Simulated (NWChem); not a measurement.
# One shape, several levels: AlH2ClO (SMILES [OH][AlH][Cl])

We compute a comparison of 3 runs (TDA-BP86/def2-SVP, TDA-BP86/def2-SVPD, TDA-BP86/def2-TZVP) of AlH2ClO. 

The calculation is run with NWChem 7.3.0.

## 1. The structure to begin with

AlH2ClO: 5 atoms, total charge 0, spin state singlet. As SMILES, `[OH][AlH][Cl]`. Geometry: relaxed at PBE0-D4/def2-TZVP. This is one conformer, not always the lowest.

Bond lengths: O1–Al2 1.684 Å, Al2–Cl3 2.096 Å, O1–H4 0.956 Å, Al2–H5 1.563 Å. Angles: O1–Al2–Cl3 119.8°, O1–Al2–H5 119.3°, Cl3–Al2–H5 120.9°, Al2–O1–H4 124.3°.

## 2. The vertical excitations at TDA-BP86/def2-SVP (run 1)

The input, alclh2o.nw:

```
start alclh2o
memory stack 880 mb heap 220 mb global 1100 mb

geometry noautosym nocenter noautoz
 O     -1.110100     0.370900    -0.514400
 Al     0.431000     0.184900     0.137500
 Cl     1.114900    -1.725400     0.662800
 H     -1.719500    -0.349100    -0.669500
 H      1.333500     1.445000     0.342200
end

basis spherical bse
 * library def2-SVP
end

dft
 xc becke88 perdew86
 grid fine
 convergence energy 1e-08
 maxiter 100
 mulliken
 noprint "final vectors analysis"
end

tddft
 cis
 nroots 4
 notriplet
end

task tddft energy
```

Launch:

```
$ nwchem alclh2o.nw > alclh2o.out
```

The program printed:

```text
[...]
          Wavefunction type:  closed shell.
          No. of atoms     :     5
          No. of electrons :    40
[...]
          Charge           :     0
          Spin multiplicity:     1
[...]
          AO basis - number of functions:    60
[...]
              XC Information
              --------------
                    Becke 1988 Exchange Functional  1.000
                Perdew 1981 Correlation Functional  1.000 local
                Perdew 1986 Correlation Functional  1.000 non-local
[...]
 d= 0,ls=0.0,diis     1   -778.8717213608 -9.08D+02  2.71D-02  7.26D-01     0.4
[...]
 d= 0,ls=0.0,diis    10   -778.9528021475 -3.91D-09  5.11D-07  9.34D-10     2.6
         Total DFT energy =     -778.952802147485
      One electron energy =    -1335.071903427355
           Coulomb energy =      483.187604242194
    Exchange-Corr. energy =      -56.370103097656
 Nuclear repulsion energy =      129.301600135331
[...]
  Root   1 singlet a              0.230396849 a.u.                6.2694 eV
[...]
     Dipole Oscillator Strength                    0.0030712352
[...]
     Total Oscillator Strength                     0.0030717756
[...]
  Root   2 singlet a              0.247319991 a.u.                6.7299 eV
[...]
  Root   3 singlet a              0.251666068 a.u.                6.8482 eV
[...]
     Dipole Oscillator Strength                    0.0069677412
[...]
     Total Oscillator Strength                     0.0069693454
[...]
  Root   4 singlet a              0.254271007 a.u.                6.9191 eV
[...]
     Dipole Oscillator Strength                    0.0039341151
[...]
     Total Oscillator Strength                     0.0039360404
[...]
```

Wall time 9.3 s (1 thread of AMD EPYC 9R45 (Zen 5), shared host); peak memory 0.12 GiB.

The roots found:

```tsv
excited state	energy (eV)	strength	label
1	6.269	0.0031	singlet a
2	6.730	0.0030	singlet a
3	6.848	0.0070	singlet a
4	6.919	0.0039	singlet a
```

## 3. The vertical excitations at TDA-BP86/def2-SVPD (run 2)

The input, calc.nw:

```
START calc
memory 2200 mb

GEOMETRY noautosym nocenter noautoz
O     -1.110100     0.370900    -0.514400
Al     0.431000     0.184900     0.137500
Cl     1.114900    -1.725400     0.662800
H     -1.719500    -0.349100    -0.669500
H      1.333500     1.445000     0.342200
END

BASIS spherical bse
O library def2-SVPD
Al library def2-SVPD
Cl library def2-SVPD
H library def2-SVPD
END

DFT
xc becke88 perdew86
grid fine
convergence energy 1e-08
maxiter 100
mulliken
noprint "final vectors analysis"
END

TDDFT
cis
nroots 4
notriplet
END

TASK tddft energy
```

Launch:

```
$ nwchem calc.nw > calc.out
```

The program printed:

```text
[...]
          Wavefunction type:  closed shell.
          No. of atoms     :     5
          No. of electrons :    40
[...]
          Charge           :     0
          Spin multiplicity:     1
[...]
          AO basis - number of functions:    90
[...]
              XC Information
              --------------
                    Becke 1988 Exchange Functional  1.000
                Perdew 1981 Correlation Functional  1.000 local
                Perdew 1986 Correlation Functional  1.000 non-local
[...]
 d= 0,ls=0.0,diis     1   -778.8913737593 -9.08D+02  2.90D-02  7.51D-01     0.8
[...]
 d= 0,ls=0.0,diis    11   -778.9734934783 -2.20D-10  1.50D-07  1.11D-10     6.4
         Total DFT energy =     -778.973493478281
      One electron energy =    -1334.579866848320
           Coulomb energy =      482.626301927678
    Exchange-Corr. energy =      -56.321528692970
 Nuclear repulsion energy =      129.301600135331
[...]
  Root   1 singlet a              0.230908732 a.u.                6.2833 eV
[...]
     Dipole Oscillator Strength                    0.0028745970
[...]
     Total Oscillator Strength                     0.0028752358
[...]
  Root   2 singlet a              0.244869187 a.u.                6.6632 eV
[...]
  Root   3 singlet a              0.250874103 a.u.                6.8266 eV
[...]
     Dipole Oscillator Strength                    0.0002680578
[...]
     Total Oscillator Strength                     0.0002691098
[...]
  Root   4 singlet a              0.253082504 a.u.                6.8867 eV
[...]
     Dipole Oscillator Strength                    0.0087027531
[...]
     Total Oscillator Strength                     0.0087061656
[...]
```

Wall time 26 s (1 thread of AMD EPYC 9R45 (Zen 5), shared host); peak memory 0.12 GiB.

The roots found:

```tsv
excited state	energy (eV)	strength	label
1	6.283	0.0029	singlet a
2	6.663	0.0075	singlet a
3	6.827	0.0003	singlet a
4	6.887	0.0087	singlet a
```

## 4. The vertical excitations at TDA-BP86/def2-TZVP (run 3)

The input, job.nw:

```
start job
title "AlClH2O"
memory stack 880 mb heap 220 mb global 1100 mb

geometry units angstroms noautosym nocenter noautoz
  O    -1.110100    0.370900   -0.514400
  Al    0.431000    0.184900    0.137500
  Cl    1.114900   -1.725400    0.662800
  H    -1.719500   -0.349100   -0.669500
  H     1.333500    1.445000    0.342200
end

basis spherical bse
  * library def2-TZVP
end

dft
  xc becke88 perdew86
  mult 1
  grid fine
  convergence energy 1e-08
  iterations 100
  mulliken
  noprint "final vectors analysis"
end

tddft
  cis
  nroots 4
  notriplet
end

task tddft energy
```

Launch:

```
$ nwchem job.nw > job.out
```

The program printed:

```text
[...]
          Wavefunction type:  closed shell.
          No. of atoms     :     5
          No. of electrons :    40
[...]
          Charge           :     0
          Spin multiplicity:     1
[...]
          AO basis - number of functions:   117
[...]
              XC Information
              --------------
                    Becke 1988 Exchange Functional  1.000
                Perdew 1981 Correlation Functional  1.000 local
                Perdew 1986 Correlation Functional  1.000 non-local
[...]
 d= 0,ls=0.0,diis     1   -779.2059856605 -9.09D+02  9.96D-03  1.60D+00     1.5
[...]
 d= 0,ls=0.0,diis    11   -779.2991165807 -1.84D-09  1.33D-07  8.53D-10    13.3
         Total DFT energy =     -779.299116580710
      One electron energy =    -1335.675279176266
           Coulomb energy =      483.472287347335
    Exchange-Corr. energy =      -56.397724887110
 Nuclear repulsion energy =      129.301600135331
[...]
  Root   1 singlet a              0.230480285 a.u.                6.2717 eV
[...]
     Dipole Oscillator Strength                    0.0029107093
[...]
     Total Oscillator Strength                     0.0029112819
[...]
  Root   2 singlet a              0.244825818 a.u.                6.6621 eV
[...]
  Root   3 singlet a              0.251341090 a.u.                6.8393 eV
[...]
     Dipole Oscillator Strength                    0.0029401700
[...]
     Total Oscillator Strength                     0.0029412264
[...]
  Root   4 singlet a              0.252756400 a.u.                6.8779 eV
[...]
     Dipole Oscillator Strength                    0.0063376147
[...]
     Total Oscillator Strength                     0.0063405577
[...]
```

Run time: 54 s. Hardware: 1 thread of AMD EPYC 9R45 (Zen 5), shared host; peak memory 0.13 GiB.

The roots found:

```tsv
excited state	energy (eV)	strength	label
1	6.272	0.0029	singlet a
2	6.662	0.0040	singlet a
3	6.839	0.0029	singlet a
4	6.878	0.0063	singlet a
```

## 5. Overview of the runs

```tsv
run	level	energy (Eh)	dipole moment (D)	lowest excitation energy (eV)	wall time
1	TDA-BP86/def2-SVP	-778.952802	1.06	6.27	9.3 s
2	TDA-BP86/def2-SVPD	-778.973493	0.73	6.28	26 s
3	TDA-BP86/def2-TZVP	-779.299117	0.84	6.27	54 s
```

## 6. Outcome

```
                                                      quantity          value
                      run 3: ground-state or mean-field energy  -779.29912 Eh
run 3: dipole moment (of the density that the program reports)         0.84 D
                       run 3: lowest singlet excitation energy        6.27 eV
```

**Reading.** The dipole moment (its size) runs from 0.73 D (TDA-BP86/def2-SVPD) to 1.06 D (TDA-BP86/def2-SVP). All runs together took 90 s, the longest 54 s.
